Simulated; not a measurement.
A nudged elastic band was laid between two geometries of CH5FSi + H (9 atoms, charge 0, multiplicity 2).

Level of theory: UKS B3LYP-D4/def2-SVP.

```json
{
 "movable images": "7",
 "climbing image": "yes",
 "spring": "5.0 eV/Å²",
 "optimiser": "quadratic models (default)",
 "start path": "through a guess of the saddle point",
 "force threshold": "0.05 eV/Å",
 "iteration limit": "60",
 "end points": "relaxed"
}
```

First end point:

```xyz
9
Properties=species:S:1:pos:R:3
Si -0.011 0.024 -0.161
F -0.098 -0.210 1.454
C 1.781 0.003 -0.687
H 2.254 -0.962 -0.447
H 1.860 0.161 -1.775
H 2.351 0.801 -0.184
H -0.647 1.337 -0.460
H -0.777 -1.075 -0.814
H 0.014 -0.079 4.140
```

Last end point:

```xyz
9
Properties=species:S:1:pos:R:3
Si -0.215 -0.229 -0.264
F 0.732 0.640 2.576
C 1.654 -0.089 -0.473
H 2.125 -1.083 -0.508
H 1.906 0.448 -1.404
H 2.069 0.466 0.381
H -0.898 1.098 -0.299
H -0.856 -1.172 -1.230
H 0.210 -0.078 2.290
```

(1) What changes between the two ends?

(2) What energy profile does the band end with?

(3) What is the geometry of the highest image?

The band took 19 iterations and roughly 8 core-minutes.

Answers

(1) Bonds broken: Si1–F2. Bonds formed: F2–H9. CH5FSi + H becomes CH5Si + FH.

(2) The run converged. The highest image is number 3 of 0 to 8, 1.61 eV above the first end and 1.13 eV above the last; the last end lies 0.48 eV above the first. Neighbouring images differ by up to 1.5 eV, so the band resolves the path poorly. A vibrational analysis at the climbing image gives one clearly imaginary mode, 1207i cm⁻¹: a first-order saddle point.

```
image  path coordinate (Å)  energy (eV)  Si1–F2 (Å)  F2–H9 (Å)
    0                 0.00         0.00        1.63       2.69
    1                 0.65         0.00        1.63       2.74
    2                 1.30         0.07        1.64       2.03
    3                 1.95         1.61        2.00       1.13
    4                 2.58         0.83        2.62       0.93
    5                 3.22         0.65        2.98       0.93
    6                 3.86         0.56        3.17       0.93
    7                 4.49         0.50        3.19       0.93
    8                 5.13         0.48        3.12       0.93
```

(3) 
```xyz
9
Properties=species:S:1:pos:R:3:forces:R:3
Si -0.084 0.011 -0.103 0.00 0.00 -0.01
F -0.003 -0.157 1.884 0.00 0.00 0.00
C 1.738 0.008 -0.564 -0.01 0.00 0.00
H 2.205 -0.954 -0.300 0.00 0.00 0.00
H 1.883 0.172 -1.645 0.00 0.00 0.00
H 2.272 0.805 -0.023 0.00 0.00 0.00
H -0.728 1.324 -0.390 0.00 0.00 0.00
H -0.831 -1.097 -0.770 0.00 0.00 0.00
H 0.273 -0.115 2.977 0.00 0.00 0.00
```

The run took 4.2 min on 2 threads of Arm Neoverse V1 (shared host), peak memory 0.2 GiB.
